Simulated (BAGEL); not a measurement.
**HNO3 (peroxynitrous acid) at HF/6-31G(d) (density fitting with cc-pvqz-jkfit, spherical functions)**

Aim: the vertical ionisation energy of HNO3 (peroxynitrous acid) at HF/6-31G* (density fitting with cc-pvqz-jkfit, spherical functions), from 2 runs. 

Program for the calculation: BAGEL 1.2.2.

2 further runs of the same task are left out: 2 set aside as unsound or not needed. Runs told in other sessions of the task aren't counted.

## (1) Starting point

The species is HNO3 (5 atoms), meant as a singlet with charge 0. As SMILES, `O=NOO`. The coordinates come from a PBE0-D4/def2-TZVP relaxation. This is one conformer, not always the lowest.

Bond lengths: O1–N2 1.180 Å, N2–O3 1.353 Å, O3–O4 1.401 Å, O4–H5 0.984 Å. Angles: O1–N2–O3 114.6°, N2–O3–O4 114.1°, O3–O4–H5 101.0°.

## (2) The energy at HF/6-31G(d) (density fitting with cc-pvqz-jkfit, spherical functions)

The input, input.json:

```json
{ "bagel": [

{
  "title": "molecule",
  "basis": "6-31gs.json",
  "df_basis": "cc-pvqz-jkfit",
  "angstrom": "true",
  "geometry": [
    { "atom": "O", "xyz": [       0.136350,      -0.835310,       0.979060 ] },
    { "atom": "N", "xyz": [      -0.871770,      -0.628300,       0.400790 ] },
    { "atom": "O", "xyz": [      -0.775090,       0.288530,      -0.589000 ] },
    { "atom": "O", "xyz": [       0.508600,       0.826880,      -0.747550 ] },
    { "atom": "H", "xyz": [       1.001920,       0.348200,      -0.043280 ] }
  ]
},

{ "title": "hf" },

{ "title": "print", "file": "orbitals.molden", "orbitals": "true" }

]}
```

The basis set 6-31G* is read from a file made from the Basis Set Exchange's data (not shown).

Command:

```sh
$ BAGEL_NUM_THREADS=1 BAGEL input.json > input.out
```

The program printed:

```text
* using 1 threads per process

  ===============================================================
  ===============================================================

  *** Geometry ***

  { "atom" : "O", "xyz" : [      0.257664,     -1.578507,      1.850155 ] },
  { "atom" : "N", "xyz" : [     -1.647407,     -1.187315,      0.757383 ] },
  { "atom" : "O", "xyz" : [     -1.464708,      0.545243,     -1.113049 ] },
  { "atom" : "O", "xyz" : [      0.961115,      1.562577,     -1.412665 ] },
  { "atom" : "H", "xyz" : [      1.893354,      0.658003,     -0.081787 ] },

  Number of auxiliary basis functions:      475

  Since a DF basis is specified, we compute 2- and 3-index integrals:
    o Being stored without compression. Storage requirement is 0.013 GB

  Number of basis functions:       58
  Number of electrons      :       32

    * METHOD: MOLECULE                             0.17

  *** RHF ***

  === Nuclear Repulsion ===
   124.5052063583

      * DIIS with orbital gradients will be used.

  === RHF iteration (6-31gs.json) ===
      0       -279.24620954          0.02311347           0.03
      1       -279.31464624          0.01816718           0.03
      2       -279.38102038          0.00286246           0.04
      3       -279.38476014          0.00140817           0.03
      4       -279.38572660          0.00054643           0.03
      5       -279.38602854          0.00026999           0.04
      6       -279.38610823          0.00011890           0.04
      7       -279.38611984          0.00005609           0.03
      8       -279.38612138          0.00002639           0.04
      9       -279.38612163          0.00001576           0.04
     10       -279.38612173          0.00000579           0.03
     11       -279.38612174          0.00000319           0.03
     12       -279.38612175          0.00000146           0.03
     13       -279.38612175          0.00000076           0.03
     14       -279.38612175          0.00000041           0.03
     15       -279.38612175          0.00000026           0.03
     16       -279.38612175          0.00000009           0.03
     17       -279.38612175          0.00000004           0.03
     18       -279.38612175          0.00000002           0.04
     19       -279.38612175          0.00000001           0.03
    * SCF iteration converged.

    * Permanent dipole moment:
           (   -0.283677,     0.178398,    -0.296923) a.u.

    * METHOD: HF                                   0.72

    * METHOD: PRINT                                0.01

  ===============================================================
```

Run time: 1.1 s. Hardware: 1 thread of Arm Neoverse V2, shared host.

## (3) The doublet cation at the same level

The input, input.json:

```json
{ "bagel" : [

{
  "title" : "molecule",
  "basis" : "6-31gs.json",
  "df_basis" : "cc-pvqz-jkfit",
  "angstrom" : true,
  "geometry" : [
    { "atom" : "O", "xyz" : [       0.136350,      -0.835310,       0.979060 ] },
    { "atom" : "N", "xyz" : [      -0.871770,      -0.628300,       0.400790 ] },
    { "atom" : "O", "xyz" : [      -0.775090,       0.288530,      -0.589000 ] },
    { "atom" : "O", "xyz" : [       0.508600,       0.826880,      -0.747550 ] },
    { "atom" : "H", "xyz" : [       1.001920,       0.348200,      -0.043280 ] }
  ]
},

{ "title" : "uhf", "charge" : 1, "nopen" : 1 },

{ "title" : "print", "file" : "orbitals.molden", "orbitals" : true }

]}
```

The basis set 6-31G* is read from a file made from the Basis Set Exchange's data (not shown).

Command:

```sh
$ BAGEL_NUM_THREADS=1 BAGEL input.json > input.out
```

The program printed:

```text
* using 1 threads per process

  ===============================================================
  ===============================================================

  *** Geometry ***

  { "atom" : "O", "xyz" : [      0.257664,     -1.578507,      1.850155 ] },
  { "atom" : "N", "xyz" : [     -1.647407,     -1.187315,      0.757383 ] },
  { "atom" : "O", "xyz" : [     -1.464708,      0.545243,     -1.113049 ] },
  { "atom" : "O", "xyz" : [      0.961115,      1.562577,     -1.412665 ] },
  { "atom" : "H", "xyz" : [      1.893354,      0.658003,     -0.081787 ] },

  Number of auxiliary basis functions:      475

  Since a DF basis is specified, we compute 2- and 3-index integrals:
    o Being stored without compression. Storage requirement is 0.013 GB

  Number of basis functions:       58
  Number of electrons      :       32

    * METHOD: MOLECULE                             0.17

  *** Open-shell HF ***

  === Nuclear Repulsion ===
   124.5052063583

      * DIIS with orbital gradients will be used.

  === UHF iteration (6-31gs.json) ===
      0       -278.75203839          0.05676942           0.07
      1       -278.81369305          0.04978114           0.07
      2       -278.83334566          0.04758757           0.07
      3       -278.95029701          0.00453108           0.07
      4       -278.95393005          0.00251400           0.07
      5       -278.95711092          0.00203641           0.07
      6       -278.95947735          0.00171360           0.07
      7       -278.96126653          0.00138077           0.07
      8       -278.96397144          0.00065718           0.07
      9       -278.96439402          0.00035135           0.07
     10       -278.96452229          0.00017325           0.07
     11       -278.96453829          0.00015629           0.07
     12       -278.96456353          0.00007011           0.07
     13       -278.96457819          0.00004958           0.07
     14       -278.96458676          0.00002229           0.07
     15       -278.96458962          0.00001531           0.07
     16       -278.96459145          0.00001042           0.07
     17       -278.96459237          0.00000905           0.07
     18       -278.96459356          0.00000566           0.07
     19       -278.96459409          0.00000400           0.07
     20       -278.96459436          0.00000284           0.07
     21       -278.96459461          0.00000241           0.07
     22       -278.96459473          0.00000129           0.07
     23       -278.96459476          0.00000078           0.07
     24       -278.96459478          0.00000060           0.07
     25       -278.96459478          0.00000044           0.07
     26       -278.96459478          0.00000036           0.07
     27       -278.96459478          0.00000025           0.07
     28       -278.96459478          0.00000019           0.07
     29       -278.96459479          0.00000016           0.07
     30       -278.96459479          0.00000011           0.07
     31       -278.96459479          0.00000008           0.07
     32       -278.96459479          0.00000005           0.07
     33       -278.96459479          0.00000004           0.07
     34       -278.96459479          0.00000002           0.07
     35       -278.96459479          0.00000001           0.07
     36       -278.96459479          0.00000001           0.07
    * SCF iteration converged.

    * S^2 (UHF) is 0.7987

    * Permanent dipole moment:
           (   -0.297785,     0.685282,    -0.867409) a.u.

    * METHOD: UHF                                  2.60

    * METHOD: PRINT                                0.01

  ===============================================================
```

Run time: 3 s. Hardware: 1 thread of Arm Neoverse V2, shared host.

## (4) Summary of results

At HF/6-31G* (density fitting with cc-pvqz-jkfit, spherical functions):

| quantity | value |
| --- | --- |
| singlet HNO3: total energy | -279.38612 Eh |
| singlet HNO3: dipole moment | 1.14 D |
| singlet HNO3: HOMO energy | -13.38 eV |
| singlet HNO3: LUMO energy | 2.19 eV |
| singlet HNO3: HOMO–LUMO gap | 15.56 eV |
| doublet cation: total energy | -278.96459 Eh |
| doublet cation: ⟨S²⟩ | 0.799 |
| vertical ionisation energy (to the doublet cation) | 11.470 eV |

The vertical ionisation energy comes to 11.47 eV (1107 kJ/mol). −ε(HOMO) before ionisation, 13.38 eV, is 1.91 eV above this ionisation energy.
